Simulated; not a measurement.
`C=NC(C)(O)F` + CH₃OH → `COC(C)(O)F` + `C=N`  (substitution at a C–N bond)

Isolated molecules relaxed with PBE0-D4/def2-TZVP; ΔE leaves out vibrations. CCSD(T)/CBS is the MP2 limit (def2-TZVPP, def2-QZVPP) plus CCSD(T) − MP2 in def2-TZVPP, frozen cores. This one scheme is used for every species. DFT in def2-TZVPP. Each species was taken in one conformer, which may not be the lowest.

`C=NC(C)(O)F`:

Z-matrix (Å, degrees):
```
C
N 1 1.429
O 1 1.375 2 106.2
C 1 1.512 2 110.3 3 -123.8
F 1 1.403 2 112.4 3 117.4
C 2 1.258 1 119.4 3 -119.9
H 3 0.962 1 108.1 2 -172.6
H 4 1.089 1 109.3 2 58.1
H 4 1.092 1 109.6 2 178.4
H 4 1.090 1 110.2 2 -62.1
H 6 1.092 2 123.7 1 0.6
H 6 1.089 2 118.2 1 -179.5
```

CH₃OH:

Cartesian coordinates in Å:
```
C 0.353 0.047 -0.004
O -0.996 0.367 0.250
H 0.953 0.885 0.352
H 0.557 -0.088 -1.073
H 0.677 -0.854 0.532
H -1.544 -0.357 -0.057
```

`COC(C)(O)F`:

```xyz
13

C     0.925   -0.073    1.385
O     1.153   -0.103   -0.008
C     0.057    0.200   -0.801
C    -1.143   -0.691   -0.604
O    -0.333    1.511   -0.663
F     0.543    0.013   -2.071
H     1.905   -0.116    1.858
H     0.337   -0.935    1.716
H     0.419    0.848    1.690
H    -1.885   -0.455   -1.366
H    -0.839   -1.732   -0.702
H    -1.588   -0.527    0.377
H     0.449    2.058   -0.811
```

`C=N`:

Cartesian coordinates in Å:
```
C 0.097 -0.182 0.332
N -0.423 -0.148 -0.817
H 0.586 0.667 0.823
H 0.068 -1.116 0.896
H -0.328 0.778 -1.234
```

(1) Is it downhill or uphill in electronic energy at CCSD(T)/CBS, and by how much? (An estimate is asked.)

(2) What do these levels give: PBE0-D4, B2PLYP, HF/def2-TZVPP, MP2/def2-TZVPP, MP2/def2-QZVPP, SCS-MP2/def2-QZVPP? (An estimate is asked.)

Largest T1 diagnostic among the species: 0.012.

Results:

(1) Computed: Downhill: ΔE = -1.4 kcal/mol.

(2) The program gave: PBE0-D4 -1.4, B2PLYP -1.5, HF/def2-TZVPP -3.2, MP2/def2-TZVPP -1.1, MP2/def2-QZVPP -0.6, SCS-MP2/def2-QZVPP -0.9 kcal/mol.

In def2-TZVPP, CCSD(T) changes the Hartree–Fock value by +1.0 kcal/mol (the triples alone add +0.1 kcal/mol) and MP2 changes it by +2.1 kcal/mol.

Wall-clock times of runs on species here (5 to 13 atoms): PBE0-D4/def2-TZVPP single point (4 runs), 0.8 to 2.5 s each on 2 to 4 threads, plus one NVIDIA H100 GPU for one of the runs; PBE0-D4/def2-TZVP relaxation (4 runs), 6 to 34 s each on 2 to 4 threads, plus one NVIDIA H100 GPU for one of the runs; MP2/def2-QZVPP single point (2 runs), 2.9 to 22 s each on 2 to 4 threads, plus one NVIDIA H100 GPU for one of the runs; CCSD(T)/def2-QZVPP single point (2 runs), 21 to 87 s each on 2 threads. The processor was AMD EPYC 7R13 (where recorded). Some hosts and some GPUs were shared, and the program was a development build.
